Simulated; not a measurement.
C3H2O (`C=C=C=O`), relaxed with RKS PBE-D4/def2-SVP from a rough embedded geometry. The force threshold is 0.03 eV/Å; the program also tests the step.

Charge 0, multiplicity 1.

Start:

```xyz
6

C     0.456    0.401    0.808
C    -0.115   -0.083   -0.182
C    -0.654   -0.548   -1.130
O    -1.152   -1.137   -2.066
H     1.433    0.969    0.724
H     0.033    0.398    1.846
```

**Question.** How much energy does the relaxation release, and in how many steps? (An estimate is asked.)

**Answer.** The program gave: 82.38 kJ/mol, in 20 steps, 1 of them rejected.

**Question.** Which bonds change most? (Estimate.)

**Answer.** The program gave: C2–C3 from 1.186 to 1.304 Å; C1–C2 from 1.241 to 1.335 Å; C3–O4 from 1.213 to 1.184 Å; C1–H5 from 1.133 to 1.109 Å.

**Question.** Give the relaxed structure. (An estimate is asked.)

**Answer.** The calculation gave: 
```xyz
6

C     0.450    0.440    0.878
C    -0.322   -0.188   -0.012
C    -0.636   -0.614   -1.204
O    -1.066   -1.069   -2.210
H     1.403    0.935    0.600
H     0.172    0.495    1.949
```
